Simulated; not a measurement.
**What a trial cell of FeRu relaxes into**

Level of theory: DFT PBE, scalar-relativistic, plane waves, PAW. Cutoff 420 eV, Γ-centred k mesh, Gaussian smearing, collinear spin, first started from parallel moments.

The start puts FeRu on the rock salt structure type (Fm-3m, No. 225), with Fe in place of Na, Ru in place of Cl, at a guessed volume.

```
Fe Ru
1.0
     0.00000    2.31568    2.31568
     2.31568    0.00000    2.31568
     2.31568    2.31568    0.00000
Fe Ru
1 1
Direct
  0.00000 0.00000 0.00000
  0.50000 0.50000 0.50000
```

Steps on the 6×6×6 mesh (2 atoms). 5 of 6 steps are shown, and the free energy counts from the last. Trial steps that were taken back and renewals of the plane-wave basis can be among the rows.

```csv
step,ΔF (meV/atom),V (Å³/atom),P (GPa)
1,180.1,12.42,29.83
2,40.0,13.64,11.45
3,4.8,14.54,1.62
4,3.8,14.70,0.70
6,0.0,14.82,0.33
```

A final relaxation ran on a 20×20×20 mesh. The relaxed crystal, Fm-3m (No. 225):

```cif
data_structure
_symmetry_space_group_name_H-M 'Fm-3m'
_symmetry_Int_Tables_number 225
_cell_length_a 4.8969
_cell_length_b 4.8969
_cell_length_c 4.8969
_cell_angle_alpha 90.000
_cell_angle_beta 90.000
_cell_angle_gamma 90.000
_cell_volume 117.43
loop_
_atom_site_label
_atom_site_type_symbol
_atom_site_symmetry_multiplicity
_atom_site_Wyckoff_symbol
_atom_site_fract_x
_atom_site_fract_y
_atom_site_fract_z
_atom_site_occupancy
Fe1 Fe 4 a 0.00000 0.00000 0.00000 1
Ru1 Ru 4 b 0.50000 0.00000 0.00000 1
```

```yaml
Volume_per_atom: 14.68 Å³
Density: 8.88 g/cm³
Energy_over_the_elements: 0.99 eV/atom
Gap_on_the_20×20×20_mesh: 0 eV (a metal)
Net_moment_per_atom: 1.59 μB
Largest_site_moment: 2.45 μB
```

Energies over the elements count from the elements' standard structures at the same level, with no empirical corrections.

The final run used a 20×20×20 mesh on its 2-atom cell and 0.10 eV smearing. The k mesh leaves about 4 meV/atom of noise in metals.

Symmetry constrained the relaxation, so the result can be a saddle point.

Cost: 3 runs of about 1.8 core-minutes in all, on Intel Xeon Platinum 8488C (Sapphire Rapids) (shared hosts).